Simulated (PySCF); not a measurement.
Molecule: `C(C(=C)C)[S-]`, [C$_{4}$H$_{7}$S]-.

Bonds (- single, = double, # triple, : aromatic): C1=C2 1.343 Å, C2-C3 1.499 Å, C2-C4 1.506 Å, C4-S5 1.823 Å. C1 carries H6, H7; C3 carries H8, H9, H10; C4 carries H11, H12. Formal charges: S5 -1.

Total charge -1. H6 is cis to C3; H7 is trans to C3.

Geometry PBE0-D3(BJ)/def2-SVP throughout; GIAO in PySCF 2.14.0 with density-fitted response routines, gas phase, one conformer, non-relativistic; equivalent atoms averaged; basis pcSseg-2.

For orientation, BP86 gives these shifts δ (against TMS, CS2 at the same level): C2 180.0, C1 96.5, C4 54.5, C3 27.1, S5 3.0, H7 4.53, H6 3.85, H11/H12 3.90, H8/H9/H10 2.72 ppm.

A run gave: C2 187.0, C1 101.3, C4 56.5, C3 27.4, S5 18.2, H7 4.69, H6 3.94, H11/H12 4.08, H8/H9/H10 2.81 ppm (shifts δ (against TMS, CS2 at the same level)).

Which functional was used in that run?
A. KT2
B. LDA
C. WP04
D. BLYP
E. PBE0

## Answers

B. C2 tells them apart best: LDA gives 187.0, KT2 gives 170.4, BLYP gives 182.5, WP04 gives 181.0, PBE0 gives 182.5 ppm.

Timing: 6 timed runs behind this (inputs of 12 atoms) needed 26 to 42 s of wall time each (median 37 s), on one thread (processor not recorded). For example: PBE0/pcSseg-2 NMR shielding, 26 s; WP04/pcSseg-2 NMR shielding, 35 s; BLYP/pcSseg-2 NMR shielding, 40 s; BP86/pcSseg-2 NMR shielding, 42 s. This isn't a like-for-like benchmark.
